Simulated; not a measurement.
Trial structure: Water (intended: SMILES O), every atom displaced at random, sigma 0.40 A.

```xyz
3

O      0.0970     0.4571     0.2825
H     -0.8949     0.0514    -0.7338
H      0.7979    -0.5085     0.4513
```
Charge 0, spin multiplicity 1.

**Question.** Does this structure survive relaxation with r2SCAN/def2-TZVP, restricted, and what comes out?

**Answer.** After 8 energy evaluations the energy has fallen by 3.43 eV and the intended bonds are there. Against the start: Newly counted as bonds: O1–H2 (1.48 → 0.96 Å), O1–H3 (1.21 → 0.96 Å). The end point (C2v): minimum.

Final geometry:
```xyz
3

O      0.0149     0.3545     0.1681
H     -0.6087     0.0432    -0.4955
H      0.5937    -0.3977     0.3273
```

Bonds are judged by distance (1.2 times the sum of covalent radii, 1.32 for bridging hydrogen, 1.5 where pieces are held stiffly; atoms across a flat four-ring of two O, N, S or halogen bridges, and doubly bridged s-block atoms, are not joined).
